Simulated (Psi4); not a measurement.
# AlNH3O (SMILES [NH2][Al][OH]): U-wB97X-D/6-31+G(d,p) (spherical functions, sweep point 5)

What is the vertical ionisation energy of AlNH3O at U-wB97X-D/6-31+G** (spherical functions, sweep point 5)? 

The results are computed with Psi4 1.11.

## Step 1: The structure to begin with

AlNH3O has 6 atoms, charge 0, and is taken as a doublet. As SMILES, `[NH2][Al][OH]`. Geometry: relaxed at PBE0-D4/def2-TZVP. This is one conformer, not always the lowest.

Bond lengths: N1–Al2 1.769 Å, Al2–O3 1.705 Å, N1–H4 1.009 Å, N1–H5 1.006 Å, O3–H6 0.956 Å. Angles: N1–Al2–O3 116.1°, Al2–N1–H4 124.1°, Al2–N1–H5 125.0°, Al2–O3–H6 122.8°, H4–N1–H5 110.9°.

## Step 2: A single-point energy at U-wB97X-D/6-31+G(d,p) (spherical functions, sweep point 5)

job.dat

```
memory 1.6 GB

molecule system {
  0 2
  N     -1.74591797     0.45391222    -1.43770364
  Al     1.12476499     1.13629232     0.13360364
  O      2.25652197    -1.16879561     2.08096641
  H     -2.71043418    -1.17843321    -1.24192801
  H     -2.63560103     1.62818803    -2.63956945
  H      3.79022369    -0.99229519     3.01751468
  units au
  symmetry c1
}

set {
  basis 6-31+G**
  reference uks
  puream true
  scf_type pk
  dft_radial_points 99
  dft_spherical_points 590
  maxiter 150
}

energy("wb97x-d")
print_variables()
```

Run with:

```bash
$ psi4 -i job.dat -o job.out -n 1
```

job.out:

```text
[...]
  Running in c1 symmetry.
[...]
  Nuclear repulsion =   93.731213377113235
[...]
  Multiplicity = 2
[...]
  Nalpha       = 16
  Nbeta        = 15
[...]
    Number of basis functions: 73
[...]
   @UKS iter   1:  -373.77626691382477   -5.08710e-01   1.37427e-02 DIIS/ADIIS
[...]
   @UKS iter   9:  -374.20096782743167   -5.50221e-08   5.32571e-07 DIIS
[...]
   @S^2 Observed:                7.513821534E-01
[...]
    Orbital Energies [Eh]
    ---------------------
    Alpha Occupied:
       1A    -56.188259     2A    -19.257910     3A    -14.422412
       4A     -4.252226     5A     -2.792717     6A     -2.791624
       7A     -2.788020     8A     -1.076773     9A     -0.925335
      10A     -0.593106    11A     -0.562097    12A     -0.500773
      13A     -0.442124    14A     -0.411383    15A     -0.342794
      16A     -0.274912
    Alpha Virtual:
      17A      0.040971    18A      0.052881    19A      0.064023
      20A      0.070743    21A      0.103218    22A      0.134570
      23A      0.157520    24A      0.166354    25A      0.199822
[...]
  @UKS Final Energy:  -374.20096782743167
   => Energetics <=
    Nuclear Repulsion Energy =             93.7312133771132352
    One-Electron Energy =                -703.7984320321384075
    Two-Electron Energy =                 260.9572488016110015
    DFT Exchange-Correlation Energy =     -25.0901673758295161
    Empirical Dispersion Energy =          -0.0008305981879761
    VV10 Nonlocal Energy =                  0.0000000000000000
    Total Energy =                       -374.2009678274316684
[...]
 Multipole Moments:
 ------------------------------------------------------------------------------------
     Multipole            Electronic (a.u.)      Nuclear  (a.u.)        Total (a.u.)
 ------------------------------------------------------------------------------------
 L = 1.  Multiply by 2.5417464519 to convert [e a0] to [Debye]
 Dipole X            :          2.1018815           -1.9880953            0.1137863
 Dipole Y            :          1.4978421           -1.1262401            0.3716020
 Dipole Z            :          0.6355679           -0.7510462           -0.1154783
 Magnitude           :                                                    0.4054265
[...]
```

Wall time 13 s (1 thread of Intel Xeon Platinum 8488C (Sapphire Rapids), shared host); peak memory 0.9 GiB.

## Step 3: The singlet cation at the same level

alh3no.dat

```
memory 1.6 GB

molecule mol {
  1 1
  N     -1.74591797     0.45391222    -1.43770364
  Al     1.12476499     1.13629232     0.13360364
  O      2.25652197    -1.16879561     2.08096641
  H     -2.71043418    -1.17843321    -1.24192801
  H     -2.63560103     1.62818803    -2.63956945
  H      3.79022369    -0.99229519     3.01751468
  units au
  symmetry c1
}

set {
  basis 6-31+G**
  puream true
  scf_type pk
  dft_radial_points 99
  dft_spherical_points 590
}

e_tot = energy("wb97x-d")
```

Run with:

```bash
$ psi4 -n 1 alh3no.dat alh3no.out
```

alh3no.out:

```text
[...]
  Running in c1 symmetry.
[...]
  Nuclear repulsion =   93.731213377113235
[...]
  Multiplicity = 1
[...]
  Nalpha       = 15
  Nbeta        = 15
[...]
    Number of basis functions: 73
[...]
   @RKS iter   1:  -373.51762958692603   -2.50072e-01   1.30387e-02 ADIIS/DIIS
[...]
   @RKS iter   9:  -373.90725434087227   -6.74409e-08   4.97979e-07 DIIS
[...]
    Orbital Energies [Eh]
    ---------------------
    Doubly Occupied:
       1A    -56.510076     2A    -19.501029     3A    -14.646607
       4A     -4.567140     5A     -3.107931     6A     -3.106726
       7A     -3.100464     8A     -1.307499     9A     -1.137469
      10A     -0.820490    11A     -0.770937    12A     -0.721005
      13A     -0.664147    14A     -0.638921    15A     -0.556950
[...]
  @RKS Final Energy:  -373.90725434087227
   => Energetics <=
    Nuclear Repulsion Energy =             93.7312133771132352
    One-Electron Energy =                -695.8745642480924971
    Two-Electron Energy =                 253.1863647216660524
    DFT Exchange-Correlation Energy =     -24.9494375933711154
    Empirical Dispersion Energy =          -0.0008305981879761
    VV10 Nonlocal Energy =                  0.0000000000000000
    Total Energy =                       -373.9072543408722709
[...]
 Multipole Moments:
 ------------------------------------------------------------------------------------
     Multipole            Electronic (a.u.)      Nuclear  (a.u.)        Total (a.u.)
 ------------------------------------------------------------------------------------
 L = 1.  Multiply by 2.5417464519 to convert [e a0] to [Debye]
 Dipole X            :          2.7960494           -1.9880953            0.8079542
 Dipole Y            :          2.8561584           -1.1262401            1.7299184
 Dipole Z            :          0.3999659           -0.7510462           -0.3510803
 Magnitude           :                                                    1.9413049
[...]
```

Wall time 9.9 s (1 thread of Intel Xeon Platinum 8488C (Sapphire Rapids), shared host); peak memory 0.91 GiB.

## Step 4: Results

At U-wB97X-D/6-31+G** (spherical functions, sweep point 5):

| quantity | value |
| --- | --- |
| doublet AlNH3O: total energy | -374.20097 Eh |
| doublet AlNH3O: dipole moment | 1.03 D |
| doublet AlNH3O: HOMO energy (highest over α and β) | -7.48 eV |
| doublet AlNH3O: LUMO energy (lowest over α and β) | -1.20 eV |
| doublet AlNH3O: dispersion energy | -2.18 kJ/mol |
| doublet AlNH3O: ⟨S²⟩ | 0.751 |
| singlet cation: total energy | -373.90725 Eh |
| singlet cation: HOMO energy | -15.16 eV |
| singlet cation: LUMO energy | -8.19 eV |
| singlet cation: HOMO–LUMO gap | 6.96 eV |
| singlet cation: dispersion energy | -2.18 kJ/mol |
| vertical ionisation energy (to the singlet cation) | 7.992 eV |

What this shows: Removing an electron at fixed nuclei costs 7.99 eV (184 kcal/mol). Only the singlet of the ionised species was computed; a triplet could lie lower.
